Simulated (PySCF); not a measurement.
The vertical singlet excitations below were computed for one of the candidates. Method used: TDDFT B3LYP/def2-SVPD, vertical, gas phase, core orbitals frozen in the response (PySCF 2.14.0, density-fitted response routines). Geometries: GFN2-xTB, one conformer each.

```json
{"state": "S1", "λ (nm)": "234.3", "f": "0.0061"}
{"state": "S2", "λ (nm)": "226.4", "f": "0.181"}
{"state": "S3", "λ (nm)": "215.4", "f": "0.011"}
{"state": "S4", "λ (nm)": "204.8", "f": "0.019"}
{"state": "S5", "λ (nm)": "192.7", "f": "0.021"}
{"state": "S6", "λ (nm)": "185.1", "f": "0.010"}
{"state": "S7", "λ (nm)": "184.3", "f": "0.0059"}
{"state": "S8", "λ (nm)": "173.6", "f": "0.029"}
```

Question: Which structure fits? All have the formula C4H8S.
A. `CC1CSC1`
B. `CC[C@H]1CS1`
C. `C=CSCC`

Answer: C. Its S1, at 5.29 eV, is the highest among the candidates; the nearest of the others has S1 at 4.80 eV. S1 is HOMO→LUMO+1 (89%). Löwdin shares by element: HOMO sulfur 48%, carbon 43% or more; LUMO carbon 62% or more, sulfur 12%, hydrogen 6% or more (atoms not listed hold the other 19%). At the same level the other candidates give, for their lowest levels:
- `CC[C@H]1CS1`: 258 nm (f 0.000); 215 nm (f 0.004); 205 nm (f 0.044); 197 nm (f 0.038); 185 nm (f 0.001); T1 4.41 eV; HOMO -6.24, LUMO -0.09 eV
- `CC1CSC1`: 272 nm (f 0.000); 223 nm (f 0.000); 219 nm (f 0.030); 204 nm (f 0.029); 182 nm (f 0.005); T1 4.12 eV; HOMO -6.03, LUMO -0.13 eV

Shape of the structure used: `[CH2:1]=[CH:2][S:3][CH2:4][CH3:5]`: C1–C2–S3–C4 -3°, C2–S3–C4–C5 -78°.
Triplets come from the Tamm–Dancoff approximation.

Time and hardware: 3 timed runs behind this (TDDFT B3LYP/def2-SVPD; inputs of 13 atoms) took 15 to 31 s of wall time each, on one thread of Arm Neoverse N1 (where recorded). Some hosts were shared, so the times are rough.
